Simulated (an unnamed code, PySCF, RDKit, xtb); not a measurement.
**CHFS+: a search for the lowest isomer**

Task: start from the formula CHFS+ (charge +1, odd number of electrons), draw up candidate structures, narrow them down in stages, and characterise the one that lies lowest at 298.15 K.

Plan: many cheap relaxations first (GFN2-xTB), then density-functional screening, relaxation at PBE0-D3(BJ)/pcseg-1, vibrations and a final energy. The numbers are computed, not measured.

3 further runs of the same task are left out: 3 set aside as unsound or not needed.

## Step 1: Possible bonding patterns

All bonding patterns within simple valence rules are listed by program: one Lewis structure each, at most two rings and one unusual centre or charged pair. O–O, O–halogen and N–halogen bonds and N–N–N chains are not drawn. That gives 3 candidates.

```csv
label,SMILES,spin
c150,F[C]=[SH+],doublet
c746,[CH]=[S+]F,doublet
c788,F[CH+][S],doublet
```

Candidates are built by distance geometry, with a force field where one applies, in up to four conformers (letters a to d). 16 starts with atoms placed at random are added, to find patterns that the rules miss.

## Step 2: First filter: tight binding

All 19 starts are relaxed the same way. One of them, c712 (atoms placed at random), in full:

start.xyz reads:

```xyz
4
c712
C     -0.597030    -0.128040     1.815110
F     -0.408520    -0.846420     0.784730
S     -1.505820    -0.590490    -0.206390
H     -0.206270     0.303350     0.560120
```

On the command line:

```sh
$ xtb start.xyz --gfn 2 --opt --chrg 1 --uhf 1
```

Standard output (excerpt; [...] marks lines left out):

```text
* xtb version 6.7.1
[...]
          :  # basis functions                  19          :
[...]
          :  # electrons                        17          :
[...]
          :  Hamiltonian                  GFN2-xTB          :
[...]
          :  net charge                          1          :
          :  unpaired electrons                  1          :
[...]
   *** convergence criteria satisfied after 30 iterations ***
[...]
   *** GEOMETRY OPTIMIZATION CONVERGED AFTER 27 ITERATIONS ***
[...]
   *** convergence criteria satisfied after 3 iterations ***
[...]
         ::                     SUMMARY                     ::
         :::::::::::::::::::::::::::::::::::::::::::::::::::::
         :: total energy             -10.041308507312 Eh    ::
         :: gradient norm              0.000649925269 Eh/a0 ::
         :: HOMO-LUMO gap              2.525310035051 eV    ::
         ::.................................................::
         :: SCC energy               -10.101973187922 Eh    ::
         :: -> isotropic ES            0.138511195932 Eh    ::
         :: -> anisotropic ES         -0.002294082465 Eh    ::
         :: -> anisotropic XC         -0.000924724487 Eh    ::
         :: -> dispersion             -0.001163902462 Eh    ::
         :: repulsion energy           0.060664680610 Eh    ::
         :: add. restraining           0.000000000000 Eh    ::
         :: total charge               1.000000000000 e     ::
         :::::::::::::::::::::::::::::::::::::::::::::::::::::
[...]
         9        1.0000           -0.6767437             -18.4151 (HOMO)
        10                         -0.5839403             -15.8898 (LUMO)
[...]
     #   Z          covCN         q      C6AA      α(0)
     1   6          2.684     0.129    25.156     8.208
     2   9          0.815    -0.009     9.439     3.629
     3  16          1.006     0.661   115.347    18.165
     4   1          0.923     0.219     1.008     1.570
[...]
     #   Z sym  total        # sym  WBO       # sym  WBO       # sym  WBO
 ---------------------------------------------------------------------------
     1   6      3.877 --     3      1.826     2      1.179     4      0.872
     2   9      1.406 --     1      1.179     3      0.211
     3  16      2.098 --     1      1.826     2      0.211
     4   1      0.950 --     1      0.872
 ---------------------------------------------------------------------------
[...]
molecular dipole:
                 x           y           z       tot (Debye)
 q only:       -2.524      -0.354       0.230
   full:       -2.455      -0.322       0.281       6.335
molecular quadrupole (traceless):
[...]
          | TOTAL ENERGY              -10.041308507312 Eh   |
          | GRADIENT NORM               0.000649925269 Eh/α |
          | HOMO-LUMO GAP               2.525310035051 eV   |
           -------------------------------------------------
[...]
```

## Step 3: What the search left

18 of the 19 relaxations converged; 13 ended on a minimum already found. 5 distinct structures remain:

```csv
label,start,SMILES after,spin,energy (kcal/mol),note
c405,random and drawn,F[CH+][S],doublet,0.0,
c738,random and drawn,[CH]=[S+]F,doublet,29.3,
c150a,drawn,F[C]=[SH+],doublet,29.3,
c507,random,F[C]=[SH+],doublet,34.8,
c673,random,[C][S].[FH] ‡,doublet,60.4,fell apart
```

‡ marks the bonded skeleton alone, with all bonds drawn single: no Lewis structure was assigned that passes a check against the bond lengths.

GFN2-xTB has no spin polarisation, so it can't rank spin states and is rough for open shells.

## Step 4: Single points on the low minima

A choice of the minima (the low ones first, few conformers of a pattern, up to a cap) and the lowest that fell apart get a single point at r2SCAN-D4/def2-SVP on the tight-binding geometry, and one at HF/STO-3G for comparison. The first, c405:

input.yaml reads:

```yaml
crystal:
  periodic: [false, false, false]
  atoms:
    - {symbol: C, position_ang: [0.263697, 0.173978, -0.924028]}
    - {symbol: F, position_ang: [0.132097, 0.527700, -2.154439]}
    - {symbol: S, position_ang: [0.372061, -1.352514, -0.398307]}
    - {symbol: H, position_ang: [0.298605, 1.033176, -0.235356]}
basis:
  gaussian:
    orbitals: def2-SVP
total_charge: 1
magnetization:
  spin_polarized: true
  initial_magnetization: 1
hamiltonian:
  xc: r2scan
  dispersion: d4
scf:
  lower_state_search: off
```

On the command line:

```sh
$ dft run input.yaml --threads 1 --pin off --max-ram 2610MiB --events-out events.jsonl --progress --plain --runs-dir runs
```

Standard output (excerpt; [...] marks lines left out):

```text
Warning: RAYON_NUM_THREADS=1 ignored (pool sized by the plan → 1); use --threads N
Functional definition: r2SCAN
  name "r2SCAN"
[...]
569 factors; their error is unknown
[...]
mean field -14585.82941435 eV, -536.0193443472 hartree, gradient 2.6e-6 eV, S^2 0.761562; 0 other end points of the search recorded, 0 dependent functions left out
reference -14585.82941941 eV, -536.0193445331 hartree; 16, 15 occupied and 35, 36 virtual orbitals, 569 factors
Total energy: -14585.83911531 eV, -536.0197008508 hartree
Checks for a lower state left out: stability, starts, cluster_reference, orbital_swaps, neighbouring_geometries, increment
```

It took 2.1 s on 1 thread of Arm Neoverse V1, shared host.

Relative energies in kcal/mol, each column from its lowest structure that stays in one piece:

```csv
label,SMILES,spin,GFN2-xTB,HF/STO-3G,r2SCAN-D4/def2-SVP
c405,F[CH+][S],doublet,0.0,0.0,0.0
c150a,F[C]=[SH+],doublet,29.3,32.4,20.7
c507,F[C]=[SH+],doublet,34.8,36.5,23.8
c738,[CH]=[S+]F,doublet,29.3,70.0,46.6
c673,[C][S].[FH] ‡,doublet,60.4,67.3,49.3
```

‡ marks the bonded skeleton alone, with all bonds drawn single: no Lewis structure was assigned that passes a check against the bond lengths.

## Step 5: Relaxing the best candidates

3 candidates are relaxed at PBE0-D3(BJ)/pcseg-1 (chosen among the lowest in one piece). The first, c405:

input.yaml reads:

```yaml
crystal:
  periodic: [false, false, false]
  atoms:
    - symbol: C
      position_ang: [0.263697, 0.173978, -0.924028]
    - symbol: F
      position_ang: [0.132097, 0.527700, -2.154439]
    - symbol: S
      position_ang: [0.372061, -1.352514, -0.398307]
    - symbol: H
      position_ang: [0.298605, 1.033176, -0.235356]
basis:
  gaussian: {orbitals: pcseg-1.json}
total_charge: 1
magnetization: {spin_polarized: true, initial_magnetization: 1}
hamiltonian: {xc: {name: PBE0}, dispersion: d3bj}
relax: {f_tol: 0.003}
```

The basis set pcseg-1 is read from a file made from the Basis Set Exchange's data (not shown).

On the command line:

```sh
$ dft run input.yaml --threads 1 --pin off --max-ram 2610MiB --events-out events.jsonl --progress --plain --runs-dir runs
```

Standard output (excerpt; [...] marks lines left out):

```text
Warning: RAYON_NUM_THREADS=1 ignored (pool sized by the plan → 1); use --threads N
[...]
Functional definition: PBE0
  name "PBE0"
[...]
552 factors; integrals over basis functions are off by at most 2.1e-4 eV
[...]
mean field -14585.62311275 eV, -536.0117629033 hartree, gradient 6.6e-5 eV, S^2 0.759498; 2 other end points of the search recorded, 0 dependent functions left out
[...]
reference -14585.62313246 eV, -536.0117636274 hartree; 16, 15 occupied and 35, 36 virtual orbitals, 552 factors
relax step   1: F+E_penalty+E_count = -14585.66947328 eV  Δ(F+E_penalty+E_count) = +0.000e0 eV  max|allowed force component| = 1.273e0 eV/Å  Δτ_max = 0.0000 Å  (43 SCF iters, accepted)
[...]
relax step   7: F+E_penalty+E_count = -14585.69617354 eV  Δ(F+E_penalty+E_count) = -3.613e-6 eV  max|allowed force component| = 3.369e-3 eV/Å  Δτ_max = 0.0004 Å  (25 SCF iters, accepted)
[...]
relax step   8: F+E_penalty+E_count = -14585.69617482 eV  Δ(F+E_penalty+E_count) = -1.278e-6 eV  max|allowed force component| = 3.720e-4 eV/Å  Δτ_max = 0.0003 Å  (25 SCF iters, accepted)
552 factors; integrals over basis functions are off by at most 2.0e-4 eV
[...]
mean field -14585.64979372 eV, -536.0127434107 hartree, gradient 1.3e-5 eV, S^2 0.760019; 3 other end points of the search recorded, 0 dependent functions left out
[...]
reference -14585.64981337 eV, -536.0127441327 hartree; 16, 15 occupied and 35, 36 virtual orbitals, 552 factors
Total energy: -14585.69619446 eV, -536.0144486065 hartree
Atom 0 at     0.262843     0.197426    -0.927703 Å, force     0.000032    -0.000315     0.000159 eV/Å
Atom 1 at     0.133231     0.500301    -2.153605 Å, force     0.000012    -0.000147     0.000088 eV/Å
Atom 2 at     0.370533    -1.355310    -0.412624 Å, force    -0.000040     0.000372    -0.000257 eV/Å
Atom 3 at     0.299852     1.039922    -0.218198 Å, force    -0.000004     0.000090     0.000011 eV/Å
Dipole moment:     0.041612     0.024504     0.440680 e Å
```

It took 18 s on 1 thread of Arm Neoverse V1, shared host.

Energy change by step (eV): 0.0000, -0.0149, -0.0212, -0.0256, -0.0267, -0.0267, -0.0267, -0.0267.

After the run. Bond lengths: C1–F2 1.269 Å, C1–S3 1.639 Å, C1–H4 1.102 Å. Angles: F2–C1–S3 122.4°, F2–C1–H4 116.3°, S3–C1–H4 121.3°.

## Step 6: After refinement

```csv
label,spin,r2SCAN-D4/def2-SVP (kcal/mol),"PBE0-D3(BJ)/pcseg-1, relaxed (kcal/mol)",time
c405,doublet,0.0,0.0,18 s
c150a,doublet,20.7,22.5,15 s
c507,doublet,23.8,25.9,14 s
```

c405: Bond lengths: C1–F2 1.269 Å, C1–S3 1.639 Å, C1–H4 1.102 Å. Angles: F2–C1–S3 122.4°, F2–C1–H4 116.3°, S3–C1–H4 121.3°.

c150a: Bond lengths: C1–F2 1.239 Å, C1–S3 1.640 Å, S3–H4 1.365 Å. Angles: F2–C1–S3 128.2°, C1–S3–H4 93.1°.

c507: Bond lengths: C1–F2 1.241 Å, C1–S3 1.634 Å, S3–H4 1.373 Å. Angles: F2–C1–S3 132.5°, C1–S3–H4 95.9°.

## Step 7: Are they minima? Harmonic frequencies

The lowest few in one piece go on as finalists. Harmonic vibrations at PBE0-D3(BJ)/pcseg-1 test each finalist and give the zero-point energy and the thermal terms. The first, c405:

input.yaml reads:

```yaml
crystal:
  periodic: [false, false, false]
  atoms:
    - symbol: C
      position_ang: [0.262843, 0.197426, -0.927703]
    - symbol: F
      position_ang: [0.133231, 0.500301, -2.153605]
    - symbol: S
      position_ang: [0.370533, -1.355310, -0.412624]
    - symbol: H
      position_ang: [0.299852, 1.039922, -0.218198]
basis:
  gaussian:
    orbitals: pcseg-1.json
total_charge: 1
magnetization:
  spin_polarized: true
  initial_magnetization: 1
hamiltonian:
  xc: pbe0
  dispersion: d3bj
scf:
  lower_state_search: "off"
phonons: {}
```

The basis set pcseg-1 is read from a file made from the Basis Set Exchange's data (not shown).

On the command line:

```sh
$ dft run input.yaml --threads 1 --pin off --max-ram 2610MiB --events-out events.jsonl --progress --plain --runs-dir runs
```

Standard output (excerpt; [...] marks lines left out):

```text
Warning: RAYON_NUM_THREADS=1 ignored (pool sized by the plan → 1); use --threads N
[... 2 set-up lines as earlier in the session ...]
[...]
552 factors; integrals over basis functions are off by at most 2.0e-4 eV
[...]
mean field -14585.64979652 eV, -536.0127435135 hartree, gradient 4.0e-6 eV, S^2 0.760019; 0 other end points of the search recorded, 0 dependent functions left out
[...]
reference -14585.64981619 eV, -536.0127442364 hartree; 16, 15 occupied and 35, 36 virtual orbitals, 552 factors
[...]
552 factors; integrals over basis functions are off by at most 2.0e-4 eV
[...]
mean field -14585.64959264 eV, -536.0127360212 hartree, gradient 1.6e-6 eV, S^2 0.760041; 0 other end points of the search recorded, 0 dependent functions left out
[...]
reference -14585.64961232 eV, -536.0127367442 hartree; 16, 15 occupied and 35, 36 virtual orbitals, 552 factors
[...]
552 factors; integrals over basis functions are off by at most 2.0e-4 eV
[...]
mean field -14585.64976103 eV, -536.0127422092 hartree, gradient 2.0e-6 eV, S^2 0.760015; 0 other end points of the search recorded, 0 dependent functions left out
[...]
reference -14585.64978070 eV, -536.0127429322 hartree; 16, 15 occupied and 35, 36 virtual orbitals, 552 factors
Total energy: -14585.69619728 eV, -536.0144487102 hartree
Atom 0 at     0.262843     0.197426    -0.927703 Å, force     0.000023    -0.000326     0.000116 eV/Å
Atom 1 at     0.133231     0.500301    -2.153605 Å, force     0.000017    -0.000146     0.000115 eV/Å
Atom 2 at     0.370533    -1.355310    -0.412624 Å, force    -0.000038     0.000371    -0.000252 eV/Å
Atom 3 at     0.299852     1.039922    -0.218198 Å, force    -0.000002     0.000102     0.000020 eV/Å
Dipole moment:     0.041612     0.024504     0.440680 e Å
Vibrations: 402.57 908.09 909.45 1303.72 1468.92 3133.52 cm⁻¹, zero-point energy 0.503764 eV
Checks for a lower state left out: stability, starts, cluster_reference, orbital_swaps, neighbouring_geometries, increment
```

It took 19 s on 1 thread of Arm Neoverse V1, shared host.

## Step 8: Thermal terms of the finalists

At 298.15 K and 1 atm, ideal gas, rigid rotor and harmonic oscillator:

```csv
label,SMILES,spin,point group,lowest mode (cm⁻¹),zero-point (kcal/mol),G − E (kcal/mol)
c405,F[CH+][S],doublet,Cs,403,11.6,-4.6
c150a,F[C]=[SH+],doublet,Cs,414,10.1,-6.1
c507,F[C]=[SH+],doublet,Cs,396,9.9,-6.4
```

## Step 9: Energies at the top level

Each finalist gets a single point at CCSD(T)/def2-TZVPP.

c405, CCSD(T)/def2-TZVPP:

input.yaml reads:

```yaml
crystal:
  periodic: [false, false, false]
  atoms:
    - {symbol: C, position_ang: [0.262843, 0.197426, -0.927703]}
    - {symbol: F, position_ang: [0.133231, 0.500301, -2.153605]}
    - {symbol: S, position_ang: [0.370533, -1.355310, -0.412624]}
    - {symbol: H, position_ang: [0.299852, 1.039922, -0.218198]}
basis:
  gaussian:
    orbitals: def2-TZVPP
correlation:
  method: ccsd_t
  frozen_orbitals: {S: 5, C: 1, F: 1, H: 0}
total_charge: 1
magnetization:
  spin_polarized: true
  initial_magnetization: 1
scf:
  omitted_lower_state_checks: [cluster_reference]
```

On the command line:

```sh
$ dft run input.yaml --threads 1 --pin off --max-ram 2610MiB --events-out events.jsonl --progress --plain --runs-dir runs
```

Standard output (excerpt; [...] marks lines left out):

```text
Warning: RAYON_NUM_THREADS=1 ignored (pool sized by the plan → 1); use --threads N
Functional definition: HF
  name "HF"
[...]
726 factors; integrals over basis functions are off by at most 1.2e-3 eV
[...]
mean field -14561.79664032 eV, -535.1361561916 hartree, gradient 3.9e-6 eV, S^2 0.813172; 7 other end points of the search recorded, 0 dependent functions left out
7 core orbitals not correlated: weight in the atoms' cores, before any rotation towards them, 1.000 or more for the frozen orbitals, at most 0.000 for the correlated occupied ones
reference -14561.79664032 eV, -535.1361561916 hartree; 9, 8 occupied and 102, 103 virtual orbitals, 726 factors
second order -14.29747635 eV of doubles, -0.00000000 eV of singles
cycle   1  -14.47413641 eV  change   -1.8e-1 eV  update   1.0e-1
[...]
cycle  13  -15.01293623 eV  change   -5.7e-6 eV  update   8.0e-6
perturbative correction -0.64159240 eV, -0.0235780860 hartree
Total energy: -14577.45116896 eV, -535.7114495080 hartree
Checks for a lower state left out: cluster_reference
```

Wall time 25 s (1 thread of Arm Neoverse V1, shared host); peak memory 0.76 GiB.

## Step 10: c150a at CCSD(T)/def2-TZVPP

input.yaml reads:

```yaml
crystal:
  periodic: [false, false, false]
  atoms:
    - {symbol: C, position_ang: [0.454671, 0.234869, -1.835902]}
    - {symbol: F, position_ang: [1.684404, 0.311650, -1.705033]}
    - {symbol: S, position_ang: [-0.522370, -1.042517, -1.513219]}
    - {symbol: H, position_ang: [-1.648594, -0.370143, -1.890894]}
basis:
  gaussian:
    orbitals: def2-TZVPP
total_charge: 1
magnetization:
  spin_polarized: true
  initial_magnetization: 1
correlation:
  method: ccsd_t
  frozen_orbitals: {S: 5, C: 1, F: 1, H: 0}
scf:
  omitted_lower_state_checks: [cluster_reference]
```

On the command line:

```sh
$ dft run input.yaml --threads 1 --pin off --max-ram 2610MiB --events-out events.jsonl --progress --plain --runs-dir runs
```

Standard output (excerpt; [...] marks lines left out):

```text
Warning: RAYON_NUM_THREADS=1 ignored (pool sized by the plan → 1); use --threads N
[... 2 set-up lines as earlier in the session ...]
[...]
727 factors; integrals over basis functions are off by at most 7.8e-4 eV
[...]
mean field -14560.71920398 eV, -535.0965611361 hartree, gradient 2.2e-6 eV, S^2 0.815798; 2 other end points of the search recorded, 0 dependent functions left out
7 core orbitals not correlated: weight in the atoms' cores, before any rotation towards them, 1.000 or more for the frozen orbitals, at most 0.000 for the correlated occupied ones
reference -14560.71920398 eV, -535.0965611361 hartree; 9, 8 occupied and 102, 103 virtual orbitals, 727 factors
second order -14.37964672 eV of doubles, -0.00000000 eV of singles
cycle   1  -14.50018770 eV  change   -1.2e-1 eV  update   1.1e-1
[...]
cycle  13  -15.07110820 eV  change   -5.4e-6 eV  update   7.5e-6
perturbative correction -0.67929182 eV, -0.0249635139 hartree
Total energy: -14576.46960400 eV, -535.6753776609 hartree
Checks for a lower state left out: cluster_reference
```

Run time: 44 s. Hardware: 1 thread of Arm Neoverse V1, shared host; peak memory 1 GiB.

## Step 11: Free energies and the winner

Energies in kcal/mol from c405; G adds the thermal terms to the CCSD(T)/def2-TZVPP energy. The columns left of the relaxed level are at the tight-binding geometries.

```csv
label,SMILES,spin,GFN2-xTB,HF/STO-3G,r2SCAN-D4/def2-SVP,PBE0-D3(BJ)/pcseg-1,HF/def2-TZVPP,MP2/def2-TZVPP,CCSD(T)/def2-TZVPP,G,share at equilibrium,T1
c405,F[CH+][S],doublet,0.0,0.0,0.0,0.0,0.0,0.0,0.0,0.0,100.0 %,0.024
c150a,F[C]=[SH+],doublet,29.3,32.4,20.7,22.5,24.8,23.0,22.6,21.1,< 0.1 %,0.027
c507,F[C]=[SH+],doublet,34.8,36.5,23.8,25.9,27.0,26.2,25.7,24.0,< 0.1 %,0.027
```

Lowest found: c405, `F[CH+][S]`, a doublet of point group Cs. Bond lengths: C1–F2 1.269 Å, C1–S3 1.639 Å, C1–H4 1.102 Å. Angles: F2–C1–S3 122.4°, F2–C1–H4 116.3°, S3–C1–H4 121.3°.

```xyz
4

C     0.2628    0.1974   -0.9277
F     0.1332    0.5003   -2.1536
S     0.3705   -1.3553   -0.4126
H     0.2999    1.0399   -0.2182
```

## Step 12: Density, orbitals and dipole (PBE0/def2-TZVPD)

input.yaml reads:

```yaml
basis:
  gaussian: {orbitals: def2-TZVPD}
crystal:
  periodic: [false, false, false]
  atoms:
    - {symbol: C, position_ang: [0.262843, 0.197426, -0.927703]}
    - {symbol: F, position_ang: [0.133231, 0.500301, -2.153605]}
    - {symbol: S, position_ang: [0.370533, -1.355310, -0.412624]}
    - {symbol: H, position_ang: [0.299852, 1.039922, -0.218198]}
total_charge: 1
magnetization: {spin_polarized: true, initial_magnetization: 1}
hamiltonian: {xc: {name: PBE0}}
output: {forces: true, orbitals: {seedname: orbitals}}
```

On the command line:

```sh
$ dft run input.yaml --threads 1 --pin off --max-ram 2610MiB --events-out events.jsonl --progress --plain --runs-dir runs
```

Standard output (excerpt; [...] marks lines left out):

```text
Warning: RAYON_NUM_THREADS=1 ignored (pool sized by the plan → 1); use --threads N
[... 2 set-up lines as earlier in the session ...]
[...]
737 factors; their error is unknown
[...]
mean field -14589.06132378 eV, -536.1381148281 hartree, gradient 6.8e-5 eV, S^2 0.761323; 1 other end points of the search recorded, 0 dependent functions left out
[...]
reference -14589.06134916 eV, -536.1381157608 hartree; 16, 15 occupied and 116, 117 virtual orbitals, 737 factors
Total energy: -14589.06134916 eV, -536.1381157608 hartree
Atom 0 at     0.262843     0.197426    -0.927703 Å, force    -0.000580    -0.079940    -0.036948 eV/Å
Atom 1 at     0.133231     0.500301    -2.153605 Å, force     0.017503    -0.032997     0.168603 eV/Å
Atom 2 at     0.370533    -1.355310    -0.412624 Å, force    -0.015125     0.266189    -0.053730 eV/Å
Atom 3 at     0.299852     1.039922    -0.218198 Å, force    -0.001797    -0.153252    -0.077925 eV/Å
Dipole moment:     0.039390     0.017126     0.414801 e Å
```

Run time: 6 s. Hardware: 1 thread of Arm Neoverse V1, shared host.

(Continued in part 2 of 2.)
